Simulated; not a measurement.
The same path of C5H8S (14 atoms, charge 0, multiplicity 1) was run 3 times with different band settings. Lost on the way: C3–H9. Made: C1–C3, C2–H9.

Theory: RKS PBE-D4/STO-3G.

Relaxed end points:

```xyz
14
Properties=species:S:1:pos:R:3
C -1.895 -0.188 0.253
C -0.616 -0.411 -0.150
C -0.301 -0.815 -1.565
S -1.368 -0.999 -2.788
C 0.581 -0.244 0.812
C 1.398 1.048 0.503
H -2.150 0.106 1.284
H -2.723 -0.305 -0.470
H 0.793 -0.993 -1.708
H 1.250 -1.126 0.718
H 0.213 -0.208 1.857
H 2.256 1.135 1.197
H 0.762 1.946 0.618
H 1.786 1.028 -0.532
```

```xyz
14
Properties=species:S:1:pos:R:3
C -1.867 -0.775 -0.157
C -0.691 0.252 -0.175
C -0.857 -0.765 -1.285
S -0.314 -1.415 -2.649
C 0.472 0.127 0.839
C 1.780 0.772 0.295
H -1.825 -1.593 0.584
H -2.889 -0.398 -0.339
H -0.969 1.299 -0.409
H 0.650 -0.946 1.057
H 0.182 0.616 1.794
H 2.598 0.672 1.031
H 1.627 1.847 0.088
H 2.090 0.279 -0.645
```

Common settings: spring 5.0 eV/Å²; optimiser quadratic models (default); start path through a guess of the saddle point; iteration limit 60; end points relaxed.

| run | movable images | climbing image | force threshold |
| --- | --- | --- | --- |
| 1 | 5 | yes | 0.05 eV/Å |
| 2 | 2 | no | 0.05 eV/Å |
| 3 | 5 | yes | 0.5 eV/Å |

(1) What does each run give, and how far can it be trusted?

## Answers

(1) Run 1: converged after 26 iterations, highest image 3.924 eV above the first end. Neighbouring images differ by up to 3.6 eV, so the band resolves the path poorly. A vibrational analysis at the climbing image gives one clearly imaginary mode, 1419i cm⁻¹: a first-order saddle point.
Run 2: converged after 11 iterations, highest image 2.486 eV above the first end. Neighbouring images differ by up to 2.3 eV, so the band resolves the path poorly. No image climbed, so the highest image needn't sit at the top of the path. A band with more images between the same ends climbed to 3.92 eV, so this one has probably stepped over the top. So few images can step over the top or miss a turn of the path.
Run 3: converged after 55 iterations, highest image 4.018 eV above the first end. The threshold of 0.5 eV/Å is loose, so the images may lie well off the minimum-energy path. The profile has 2 maxima (images 2, 5) with wells between them (image 4): this band takes more than one step, which may be the mechanism or a detour left from its start path. Neighbouring images differ by up to 3.9 eV, so the band resolves the path poorly. The order of the stationary point at the top wasn't checked.
The orbitals stay closed-shell, which can raise the energy where a bond breaks towards radicals; this wasn't checked here. Limits of this set-up: minimal basis.

Wall times: PBE-D4/STO-3G relaxation (2 runs, 14 atoms), 27 s to 2.1 min each; PBE-D4/STO-3G vibrational analysis, 3.1 min; PBE-D4/STO-3G path search (3 runs, 14 atoms), 78 s to 14 min each. They ran on one thread of Arm Neoverse V1. Launch command: `dft run input.yaml --threads 1 --pin off --max-ram 2048MiB --backend cpu --events-out ev --progress --plain --runs-dir out`. This isn't a like-for-like benchmark. The hosts were shared, so the times are rough. The program was a development build.
